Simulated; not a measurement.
## Strength of the C–H bond: C4H10 → C4H9 + H

Species: C4H10 (butane) `CCCC`, singlet; C4H9 (2-butyl radical) `C[CH]CC`, doublet; H atom, doublet. 

Shapes, held fixed at every level: PBE0-D4/def2-TZVP. Flexible molecules stand in one conformer, not always the lowest. Programs: an electronic-structure code. The zero-point and thermal change to 298 K, harmonic and unscaled (PBE0-D4/def2-TZVP), is -32.4 kJ/mol.

```tsv
level	kind	ΔH(298 K) (kJ/mol)	less CCSD(T)/CBS estimate	core time (sum over the molecules)
HF/def2-SVP	Hartree–Fock	+306.0	-109.8	–
SPW92/def2-TZVPP	LDA	+437.2	+21.4	12 s
B3LYP-D4/def2-TZVPP	global hybrid	+400.2	-15.6	37 s
r2SCAN0-D4/def2-TZVPP	global hybrid	+387.3	-28.5	46 s
B2PLYP/def2-TZVPP	double hybrid	+402.4	-13.4	40 s
MP2/def2-TZVPP	perturbation theory	+409.6	-6.2	–
CCSD(T)/def2-TZVPP	coupled cluster or CI	+409.5	-6.3	1.6 h
CCSD(T)/CBS estimate	coupled cluster or CI	+415.8	0.0	1.7 h
```

The highest level, CCSD(T)/CBS estimate, gives ΔH(298 K) = +415.8 kJ/mol; the levels span +306.0 to +437.2. The column of differences is taken from that level and isn't an error. Hartree–Fock misses the correlation of the pair that is broken and comes out low. No measured value is set beside it here. Open shells run unrestricted unless RO is named. The CBS estimate extrapolates MP2 from def2-TZVPP and def2-QZVPP and adds CCSD(T) − MP2 in the triple-zeta set, cores frozen. Core time is wall time times threads, on shared x86 and Arm servers, and rough.

Run times: 21 of the runs behind this (inputs of 4 to 14 atoms) took 0.35 s to 24 min of wall time each (median 5.5 s), on 2 to 4 threads of Arm Neoverse V1 or Intel Xeon Platinum 8488C (where recorded), plus one NVIDIA H100 GPU for one of the runs. Some hosts and some GPUs were shared with other jobs. The program was a development build.
